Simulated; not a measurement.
**Rock-salt SrTe**

All values below come from HSE06 (PAW).

Run with plane-wave cutoff 500 eV, 6×6×1 k mesh (along the axes of the cell as run), gaussian smearing 0.02 eV, scalar-relativistic PAW data made under PBE.

Cell: relaxed at this level.

```
Item                                 Result
--------------------------------  ---------
surface energy of the (100) face  0.29 J/m²
ionisation potential of the slab    5.01 eV
```

The slab of 8 atoms is relaxed and unreconstructed.

Spin–orbit coupling is not included.

Static lattice: no zero-point or thermal effects.

Cost on a shared machine: around 110 core-minutes (rough).

The program is a code for electronic structure.
